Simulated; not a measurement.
System: C$_{2}$H$_{5}$O, charge 0, doublet. C2H5O (SMILES CO[CH2], doublet).
B3LYP-D3(BJ)/def2-TZVP minimum from the program:
```xyz
8

C     -0.0560     1.1737    -0.3437
O     -0.2494     0.1159     0.4755
C      0.1826    -1.1352    -0.0391
H      0.7035     1.1018    -1.1141
H     -0.3396     2.1210     0.0879
H      0.0061    -1.8765     0.7369
H     -0.3840    -1.3991    -0.9365
H      1.2500    -1.1055    -0.2808
```
Charge 0, spin multiplicity 2.

Atomisation energy term by term, kcal/mol (programs: the program). UHF or UKS for unpaired electrons; spin-orbit terms are left out. Correlated methods leave the cores frozen. Rows without X2C or -DK are non-relativistic. CBS(X,Y): correlation extrapolated as X^-3, Hartree-Fock from the larger set. A bracket is a step between two methods taken in the basis named. 'core' is core correlation in cc-pwCVTZ, 'X2C' scalar relativity in cc-pVTZ-DK, both at CCSD(T). For partners of very few electrons the exact lower level stands in for a higher one.

```json
[
 {"term": "Hartree-Fock", "basis": "cc-pVQZ", "kcal/mol": "506.27"},
 {"term": "CCSD correlation", "basis": "CBS(cc-pVTZ,cc-pVQZ)", "kcal/mol": "176.82"},
 {"term": "(T)", "basis": "CBS(cc-pVTZ,cc-pVQZ)", "kcal/mol": "10.36"},
 {"term": "CCSDT(Q) - CCSD(T)", "basis": "cc-pVDZ", "kcal/mol": "0.57"},
 {"term": "core correlation", "basis": "cc-pwCVTZ", "kcal/mol": "2.42"},
 {"term": "scalar relativity", "basis": "X2C, cc-pVTZ-DK", "kcal/mol": "-0.64"},
 {"term": "minus zero-point energy", "basis": "B3LYP-D3(BJ)/def2-TZVP, harmonic", "kcal/mol": "-41.11"},
 {"term": "sum: D0", "basis": "", "kcal/mol": "654.7"}
]
```
